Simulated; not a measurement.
Relaxed structures of C$_{2}$H$_{2}$OS, closed shell (PBE0-D4/def2-TZVP; forces vanish, vibrations not checked; lower isomers may exist, and structures with a doubtful reference or unclear bonds are left out; Å). Program: an electronic-structure code. Basis: def2-TZVPP. Cores are frozen in the correlated methods.

Rank them by CCSD(T) energy, lowest first, and give each one's height above the lowest. Links in brackets join atoms within 1.22 times the sum of their covalent radii (1.1 for two metals). (Judge from chemistry; the value comes from the calculation.)
A.
C₂H₂OS (C=C1OS1)
```
6
angstrom
C 0.4686 0.5993 0.4705
C -0.2191 -0.2748 -0.2257
O -0.7161 -1.5093 -0.1044
S -1.0377 -0.7319 -1.6584
H 0.7916 0.3566 1.4742
H 0.7127 1.5601 0.0437
```
B.
C₂H₂OS (OC1=CS1)
```
6
angstrom
C 0.1581 0.2755 0.2656
C -0.4035 -0.8065 -0.1278
O -0.7850 -2.0470 0.0758
S -0.5305 0.3164 -1.4899
H 0.6727 0.9307 0.9391
H -0.5290 -2.3183 0.9668
```
C.
C₂H₂OS ([OH2][C][C][S])
```
6
angstrom
C -0.1397 -0.7786 0.3265
C -0.6316 -0.6420 -0.8604
O 0.2981 0.5727 0.9264
S -1.2493 -0.7240 -2.3078
H 0.9580 0.3480 1.5952
H 0.7064 1.1517 0.2595
```

The calculation gives: A (0.000 eV), B (0.237 eV), C (2.119 eV). Heights count from the lowest.

The T1 diagnostic stays at or below 0.024. The restricted Hartree–Fock reference is unstable towards an unrestricted one at one or more of these structures.

For scale, one of the runs: CCSD(T)/def2-TZVPP, 163 basis functions, launched by `dft run in.yaml --threads 2 --pin off --events-out ev --progress --plain --max-ram 4352MiB`. The run took 33 s on 2 CPU threads of an Arm Neoverse V2 (shared host), with 1.3 GiB of host memory at its peak.
